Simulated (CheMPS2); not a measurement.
# DMRG/STO-3G run of [NO2]− (nitrite), part 2 of 2

CheMPS2 1.8.12.

## 3. The triplet: a single-point energy at DMRG/STO-3G

prepare.py

```python
from pyscf import ao2mo, cc, dft, gto, mcscf, mp, scf
from pyscf.tools import fcidump

geom = """
O      0.62795599     1.91854445     0.55809282
N      0.62402536    -0.47003158     0.29116900
O     -1.25198135    -1.44851287    -0.84926182
"""
mol = gto.M(
    atom=geom,
    basis="sto-3g",
    unit="bohr",
    charge=-1,
    spin=2,
    verbose=3,
)
print("nao: %d" % (mol.nao))
mf = scf.ROHF(mol)
mf.conv_tol = 1e-10
mf.max_cycle = 200
mf.kernel()
if not mf.converged:
    mf = mf.newton().run(mf.mo_coeff, mf.mo_occ)
print("E(HF): %.10f" % (mf.e_tot))
ref = scf.UHF(mol).run(mf.make_rdm1(), conv_tol=1e-10)
pt = mp.MP2(ref, frozen=3).run()
mycc = cc.CCSD(ref, frozen=3)
mycc.max_cycle = 150
mycc.kernel()
print("MP2 total energy: %.10f" % (pt.e_tot))
if mycc.converged:
    print("CCSD total energy: %.10f" % (mycc.e_tot))
    print(f"CCSD(T) total energy: {mycc.e_tot + mycc.ccsd_t():.10f}")
ks = dft.UKS(mol, xc="tpss").set(conv_tol=1e-9, verbose=3).run(mf.make_rdm1())
if ks.converged:
    print(f"E(TPSS): {ks.e_tot:.8f}")
ks = dft.UKS(mol, xc="pbe0").set(conv_tol=1e-9, verbose=3).run(mf.make_rdm1())
if ks.converged:
    print("E(PBE0): %.8f" % (ks.e_tot))
ks = dft.UKS(mol, xc="bhandhlyp").set(conv_tol=1e-9, verbose=3).run(mf.make_rdm1())
if ks.converged:
    print("E(BHLYP): %.8f" % (ks.e_tot))
cas = mcscf.CASCI(mf, 12, 18)
h1, ecore = cas.get_h1eff()
fcidump.from_integrals("FCIDUMP", h1, cas.get_h2eff(), 12, 18, nuc=ecore, ms=2)
ci = mcscf.CASCI(mf, 12, (10, 8))
ci.fix_spin_(ss=2)
ci.fcisolver.conv_tol = 1e-10
ci.fcisolver.max_cycle = 200
ci.kernel()
print(f"FCI energy: {ci.e_tot:.10f}")
```

chemps2.input

```
FCIDUMP = FCIDUMP
GROUP = 0
MULTIPLICITY = 3
NELECTRONS = 18
IRREP = 0
EXCITATION = 0
SWEEP_STATES = 50, 75, 100, 100
SWEEP_ENERGY_CONV = 1e-05, 1e-05, 1e-05, 1e-07
SWEEP_MAX_SWEEPS = 4, 4, 4, 6
SWEEP_NOISE_PREFAC = 0.05, 0.05, 0.005, 0.0
SWEEP_DVDSON_RTOL = 1e-04, 1e-04, 1e-04, 1e-05
NOCC = 0
NACT = 12
NVIR = 0
MOLCAS_FIEDLER = TRUE
PRINT_CORR = TRUE
TMP_FOLDER = .
```

On the command line:

```sh
python prepare.py && chemps2 --file=chemps2.input
```

What it wrote:

```text
$ python prepare.py
nao: 15
converged SCF energy = -201.118064658187
E(HF): -201.1180646582
converged SCF energy = -201.125251318493  <S^2> = 2.0238741  2S+1 = 3.015874
E(UMP2) = -201.234530791694  E_corr = -0.109279473200975
E(SCS-UMP2) = -201.220848941909  E_corr = -0.0955976234160652
E(UCCSD) = -201.2586802394164  E_corr = -0.1334289209230702
MP2 total energy: -201.2345307917
CCSD total energy: -201.2586802394
UCCSD(T) correction = -0.00637783053887189
CCSD(T) total energy: -201.2650580700

WARN: HOMO 0.426180651151597 >= LUMO 0.38669333737934

WARN: HOMO 0.454847455846332 >= LUMO 0.391662042260619

WARN: HOMO 0.43295240831286 >= LUMO 0.387163438077559

WARN: HOMO 0.4322883174917 >= LUMO 0.386247584368973

WARN: HOMO 0.432315266850491 >= LUMO 0.386258279881953

WARN: HOMO 0.432399713636625 >= LUMO 0.386302166444336

WARN: HOMO 0.432399060357415 >= LUMO 0.386310413962881

WARN: HOMO 0.432398837706303 >= LUMO 0.38630977490056

WARN: HOMO 0.432398804609027 >= LUMO 0.386309651221959

converged SCF energy = -202.154058005724  <S^2> = 2.0017397  2S+1 = 3.0011596
E(TPSS): -202.15405801
converged SCF energy = -201.90993172342  <S^2> = 2.0042336  2S+1 = 3.0028211
E(PBE0): -201.90993172
converged SCF energy = -202.001218698394  <S^2> = 2.0089802  2S+1 = 3.0059808
E(BHLYP): -202.00121870
CASCI E = -201.267699678669  E(CI) = -73.8689596049785  S^2 = 2.0000000
FCI energy: -201.2676996787

$ chemps2 --file=chemps2.input

Running chemps2 version 1.8.12 () with the following options:

   FCIDUMP            = FCIDUMP
   GROUP              = c1
   MULTIPLICITY       = 3
   NELECTRONS         = 18
   IRREP              = A
   EXCITATION         = 0
   SWEEP_STATES       = [ 50 ; 75 ; 100 ; 100 ]
   SWEEP_ENERGY_CONV  = [ 1e-05 ; 1e-05 ; 1e-05 ; 1e-07 ]
   SWEEP_MAX_SWEEPS   = [ 4 ; 4 ; 4 ; 6 ]
   SWEEP_NOISE_PREFAC = [ 0.05 ; 0.05 ; 0.005 ; 0 ]
   SWEEP_DVDSON_RTOL  = [ 0.0001 ; 0.0001 ; 0.0001 ; 1e-05 ]
   NOCC               = [ 0 ]
   NACT               = [ 12 ]
   NVIR               = [ 0 ]
   MOLCAS_2RDM        =
   MOLCAS_3RDM        =
   MOLCAS_F4RDM       =
   MOLCAS_FOCK        =
   MOLCAS_FIEDLER     = TRUE
   MOLCAS_MPS         = FALSE
   MOLCAS_STATE_AVG   = FALSE
   PRINT_CORR         = TRUE
   TMP_FOLDER         = .

CheMPS2::Hamiltonian : Reading FCIDUMP file FCIDUMP
CheMPS2::Hamiltonian : Finished reading FCIDUMP file FCIDUMP
   EdmistonRuedenberg::FiedlerGlobal : Cost function at start = 186.191201006034
   EdmistonRuedenberg::FiedlerGlobal : Cost function at end   = 114.125097479281
   EdmistonRuedenberg::FiedlerGlobal : Reordering = [ 7, 4, 8, 11, 5, 10, 2, 1, 0, 6, 9, 3 ].

   CheMPS2: a spin-adapted implementation of DMRG for ab initio quantum chemistry

   Stats: nIt(DAVIDSON) = 20
Energy at sites (10, 11) is -195.936809742245
   Stats: nIt(DAVIDSON) = 153
Energy at sites (9, 10) is -199.11974106479
   Stats: nIt(DAVIDSON) = 28
Energy at sites (8, 9) is -199.877840567835
   Stats: nIt(DAVIDSON) = 14
Energy at sites (7, 8) is -200.013816732357
   Stats: nIt(DAVIDSON) = 22
Energy at sites (6, 7) is -200.061767069351
   Stats: nIt(DAVIDSON) = 23
Energy at sites (5, 6) is -200.315098380664
   Stats: nIt(DAVIDSON) = 21
Energy at sites (4, 5) is -200.77415004953
   Stats: nIt(DAVIDSON) = 16
Energy at sites (3, 4) is -201.236522421947
   Stats: nIt(DAVIDSON) = 6
Energy at sites (2, 3) is -201.236372193408
   Stats: nIt(DAVIDSON) = 1
Energy at sites (1, 2) is -201.236372193408
******************************************************************
***  Information on left sweep 0 of instruction 0:
***     Elapsed wall time        = 2.640414 seconds
***     Minimum energy           = -201.236522421947
***     Maximum discarded weight = 0
******************************************************************
   Stats: nIt(DAVIDSON) = 1
Energy at sites (0, 1) is -201.236372193408
   Stats: nIt(DAVIDSON) = 1
Energy at sites (1, 2) is -201.236372193408
   Stats: nIt(DAVIDSON) = 1
Energy at sites (2, 3) is -201.236372193408
   Stats: nIt(DAVIDSON) = 7
Energy at sites (3, 4) is -201.236522423852
   Stats: nIt(DAVIDSON) = 12
Energy at sites (4, 5) is -201.240573356577
   Stats: nIt(DAVIDSON) = 8
Energy at sites (5, 6) is -201.240875136616
   Stats: nIt(DAVIDSON) = 7
Energy at sites (6, 7) is -201.246376361209
   Stats: nIt(DAVIDSON) = 7
Energy at sites (7, 8) is -201.248012261731
   Stats: nIt(DAVIDSON) = 1
Energy at sites (8, 9) is -201.248012261732
   Stats: nIt(DAVIDSON) = 1
Energy at sites (9, 10) is -201.248012261732
******************************************************************
***  Information on right sweep 0 of instruction 0:
***     Elapsed wall time        = 0.626838 seconds
***     Minimum energy           = -201.248012261732
***     Maximum discarded weight = 3.16247599868146e-05
***     Energy difference with respect to previous leftright sweep = 201.248012261732
******************************************************************
[... 10 site updates ...]
******************************************************************
***  Information on left sweep 1 of instruction 0:
***     Elapsed wall time        = 0.620985 seconds
***     Minimum energy           = -201.267165409717
***     Maximum discarded weight = 0.000125597643668068
******************************************************************
[... 10 site updates ...]
******************************************************************
***  Information on right sweep 1 of instruction 0:
***     Elapsed wall time        = 0.407707 seconds
***     Minimum energy           = -201.267363723744
***     Maximum discarded weight = 0.000119387753693872
***     Energy difference with respect to previous leftright sweep = 0.0189952354703848
******************************************************************
[... 10 site updates ...]
******************************************************************
***  Information on left sweep 2 of instruction 0:
***     Elapsed wall time        = 0.363885 seconds
***     Minimum energy           = -201.267402214413
***     Maximum discarded weight = 0.000115738542040088
******************************************************************
[... 10 site updates ...]
******************************************************************
***  Information on right sweep 2 of instruction 0:
***     Elapsed wall time        = 0.351989 seconds
***     Minimum energy           = -201.267402701866
***     Maximum discarded weight = 0.000115509704928993
***     Energy difference with respect to previous leftright sweep = 2.47236704353782e-06
******************************************************************
***  Information on completed instruction 0:
***     The reduced virtual dimension DSU(2)               = 50
***     The total number of reduced MPS variables          = 6290
***     Minimum energy encountered during all instructions = -201.267402701866
***     Minimum energy encountered during the last sweep   = -201.267402701866
***     Maximum discarded weight during the last sweep     = 0.000115509704928993
******************************************************************
[... 10 site updates ...]
******************************************************************
***  Information on left sweep 0 of instruction 1:
***     Elapsed wall time        = 0.448439 seconds
***     Minimum energy           = -201.267564335203
***     Maximum discarded weight = 9.04360724158858e-06
******************************************************************
[... 10 site updates ...]
******************************************************************
***  Information on right sweep 0 of instruction 1:
***     Elapsed wall time        = 0.514976 seconds
***     Minimum energy           = -201.267635089035
***     Maximum discarded weight = 1.55528312125885e-05
***     Energy difference with respect to previous leftright sweep = 0.000595475560174918
******************************************************************
[... 10 site updates ...]
******************************************************************
***  Information on left sweep 1 of instruction 1:
***     Elapsed wall time        = 0.398414 seconds
***     Minimum energy           = -201.267665840353
***     Maximum discarded weight = 1.57037976133177e-05
******************************************************************
[... 10 site updates ...]
******************************************************************
***  Information on right sweep 1 of instruction 1:
***     Elapsed wall time        = 0.40368 seconds
***     Minimum energy           = -201.267665915428
***     Maximum discarded weight = 1.57220770944e-05
***     Energy difference with respect to previous leftright sweep = 9.74805291775738e-06
******************************************************************
***  Information on completed instruction 1:
***     The reduced virtual dimension DSU(2)               = 75
***     The total number of reduced MPS variables          = 12124
***     Minimum energy encountered during all instructions = -201.267665915428
***     Minimum energy encountered during the last sweep   = -201.267665915428
***     Maximum discarded weight during the last sweep     = 1.57220770944e-05
******************************************************************
[... 10 site updates ...]
******************************************************************
***  Information on left sweep 0 of instruction 2:
***     Elapsed wall time        = 0.496641 seconds
***     Minimum energy           = -201.26769132087
***     Maximum discarded weight = 1.03083183918875e-06
******************************************************************
[... 10 site updates ...]
******************************************************************
***  Information on right sweep 0 of instruction 2:
***     Elapsed wall time        = 0.522748 seconds
***     Minimum energy           = -201.267691641367
***     Maximum discarded weight = 1.04860546464123e-06
***     Energy difference with respect to previous leftright sweep = 7.60226990337287e-05
******************************************************************
[... 10 site updates ...]
******************************************************************
***  Information on left sweep 1 of instruction 2:
***     Elapsed wall time        = 0.433518 seconds
***     Minimum energy           = -201.267695293941
***     Maximum discarded weight = 1.0595641856601e-06
******************************************************************
[... 10 site updates ...]
******************************************************************
***  Information on right sweep 1 of instruction 2:
***     Elapsed wall time        = 0.383588 seconds
***     Minimum energy           = -201.267695292216
***     Maximum discarded weight = 1.05586572227203e-06
***     Energy difference with respect to previous leftright sweep = 9.10538915377401e-08
******************************************************************
***  Information on completed instruction 2:
***     The reduced virtual dimension DSU(2)               = 100
***     The total number of reduced MPS variables          = 18228
***     Minimum energy encountered during all instructions = -201.267695293941
***     Minimum energy encountered during the last sweep   = -201.267695292216
***     Maximum discarded weight during the last sweep     = 1.05586572227203e-06
******************************************************************
[... 10 site updates ...]
******************************************************************
***  Information on left sweep 0 of instruction 3:
***     Elapsed wall time        = 0.64226 seconds
***     Minimum energy           = -201.267695299698
***     Maximum discarded weight = 1.06018790627853e-06
******************************************************************
[... 10 site updates ...]
******************************************************************
***  Information on right sweep 0 of instruction 3:
***     Elapsed wall time        = 0.581124 seconds
***     Minimum energy           = -201.267695299647
***     Maximum discarded weight = 1.06015120026167e-06
***     Energy difference with respect to previous leftright sweep = 1.13202247575828e-08
******************************************************************
***  Information on completed instruction 3:
***     The reduced virtual dimension DSU(2)               = 100
***     The total number of reduced MPS variables          = 18097
***     Minimum energy encountered during all instructions = -201.267695299698
***     Minimum energy encountered during the last sweep   = -201.267695299647
***     Maximum discarded weight during the last sweep     = 1.06015120026167e-06
******************************************************************
********************************************
***  2-RDM and Correlations calculation  ***
********************************************
   N(N-1)                     = 306
   Double trace of DMRG 2-RDM = 305.999999999999
   Econst + 0.5 * trace(2DM-A * Ham) = -201.267691295615
   NOON of irrep A = [ 1.99837074845062 , 1.998356922355 , 1.98851307365037 , 1.98481765480945 , 1.97805661761273 , 1.96102390782459 , 1.95005121272721 , 1.93549694217322 , 1.0627785633632 , 1.05702308908978 , 0.0463391587561259 , 0.0391721091876749 ].
   Single-orbital entropies (Hamiltonian index order is used!) = [ 0.0369535889433855 , 0.0450720794493711 , 0.0590689266096581 , 0.120434826464573 , 0.131094734843155 , 0.198300561826622 , 0.233505122588138 , 0.259354022282377 , 0.931499489678143 , 0.90094968239533 , 0.219013270098982 , 0.192788351847508 ].
   Idistance(0) = 1.63779146943953
   Idistance(1) = 7.65941092276126
   Idistance(2) = 52.5670146994433
***************************************************
***  Timing information 2-RDM and Correlations  ***
***************************************************
***     Elapsed wall time        = 0.227978 seconds
***************************************************
--------------------------------------------------------
Spin correlation function = 4 * ( < S_i^z S_j^z > - < S_i^z > * < S_j^z > )
Hamiltonian index order is used!

   Columns 1 to 8

    0.004613   -0.000614   -0.000169   -0.000503   -0.000684   -0.000620   -0.000166   -0.000297
   -0.000614    0.005964    0.000051   -0.000329   -0.000406   -0.000781   -0.000339   -0.000595
   -0.000169    0.000051    0.008109    0.000030   -0.000335   -0.001566    0.000168    0.000128
[... 8 lines of this table left out ...]
   -0.000431   -0.001535    0.000347    0.001026    0.000502   -0.012774    0.001153    0.002339

   Columns 9 to 12

   -0.000158    0.000284   -0.001138   -0.000431
   -0.000610    0.000128   -0.001321   -0.001535
    0.000320    0.000091   -0.000936    0.000347
[... 8 lines of this table left out ...]
   -0.004843    0.001860   -0.003867    0.032289

--------------------------------------------------------
Spin-flip correlation function = < S_i^+ S_j^- > + < S_i^- S_j^+ >
Hamiltonian index order is used!

   Columns 1 to 8

    0.004613   -0.000614   -0.000169   -0.000503   -0.000684   -0.000620   -0.000166   -0.000297
   -0.000614    0.005964    0.000051   -0.000329   -0.000406   -0.000781   -0.000339   -0.000595
   -0.000169    0.000051    0.008109    0.000030   -0.000335   -0.001566    0.000168    0.000128
[... 8 lines of this table left out ...]
   -0.000431   -0.001535    0.000347    0.001026    0.000502   -0.012774    0.001153    0.002339

   Columns 9 to 12

   -0.000158    0.000284   -0.001138   -0.000431
   -0.000610    0.000128   -0.001321   -0.001535
    0.000320    0.000091   -0.000936    0.000347
[... 8 lines of this table left out ...]
   -0.004843    0.001860   -0.003867    0.032289

--------------------------------------------------------
Density correlation function = < n_i n_j > - < n_i > * < n_j >
Hamiltonian index order is used!

   Columns 1 to 8

    0.006604    0.000626    0.000218    0.000805    0.000833    0.000722    0.000411    0.000505
    0.000626    0.007993    0.000222    0.000725    0.000778    0.000671    0.000894    0.001125
    0.000218    0.000222    0.011120    0.001549    0.001295    0.002398    0.000255    0.000329
[... 8 lines of this table left out ...]
   -0.002860   -0.005280   -0.005458   -0.006541   -0.007762   -0.025268   -0.004693   -0.009518

   Columns 9 to 12

   -0.000758   -0.001223   -0.005884   -0.002860
   -0.001738   -0.001627   -0.004390   -0.005280
   -0.003750   -0.001813   -0.006364   -0.005458
[... 8 lines of this table left out ...]
    0.003141    0.009751    0.006518    0.047970

--------------------------------------------------------
Singlet diradical correlation function = < d_i,up d_j,down > + < d_i,down d_j,up > - < d_i,up > * < d_j,down > - < d_i,down > * < d_j,up >
Hamiltonian index order is used!

   Columns 1 to 8

   -0.000011    0.000618    0.000198    0.000653    0.000754    0.000660    0.000291    0.000406
    0.000618   -0.000018    0.000088    0.000530    0.000580    0.000753    0.000615    0.000830
    0.000198    0.000088   -0.000033    0.000759    0.000795    0.001938    0.000048    0.000112
[... 8 lines of this table left out ...]
    0.001229    0.002381    0.001425    0.002478    0.002881    0.014522    0.001539    0.002920

   Columns 9 to 12

   -0.000439   -0.000752    0.001896    0.001229
   -0.000777   -0.000876    0.001903    0.002381
   -0.002090   -0.000951    0.002238    0.001425
[... 8 lines of this table left out ...]
   -0.002659   -0.005810    0.004897   -0.000521

--------------------------------------------------------
Two-orbital mutual information = 0.5 * ( s1(i) + s1(j) - s2(i,j) ) * ( 1 - delta(i,j) )
Hamiltonian index order is used!

   Columns 1 to 8

    0           0.001413    0.001704    0.001040    0.001854    0.001018    0.000364    0.000374
    0.001413    0           0.000506    0.000771    0.000730    0.001658    0.000708    0.001290
    0.001704    0.000506    0           0.001536    0.001275    0.003159    0.000325    0.000193
[... 8 lines of this table left out ...]
    0.003289    0.007838    0.006319    0.006020    0.006935    0.041553    0.002739    0.007868

   Columns 9 to 12

    0.001225    0.000734    0.007962    0.003289
    0.001606    0.000965    0.005023    0.007838
    0.003423    0.000943    0.006995    0.006319
[... 8 lines of this table left out ...]
    0.009060    0.006726    0.006266    0

--------------------------------------------------------
```

It took 14 s on 1 thread of Arm Neoverse V2, shared host; peak memory 0.16 GiB.

## 4. Results

What follows sums up all 2 parts.

Level: DMRG/STO-3G, 3 core orbitals frozen.

| quantity | value |
| --- | --- |
| run 1, DMRG/STO-3G: total energy | -201.34672 Eh |
| run 1, DMRG/STO-3G: T1 diagnostic of the CCSD step | 0.023 |
| triplet: total energy | -201.26770 Eh |
| vertical energy of the triplet above the singlet | 2.150 eV |

At this shape the triplet lies 2.15 eV (207 kJ/mol) above the singlet. In a minimal basis such a difference can be off by several eV, whatever the method. The T1 diagnostic (run 1, DMRG/STO-3G) of 0.023 is above the customary mark for such species, so a single reference may not serve.
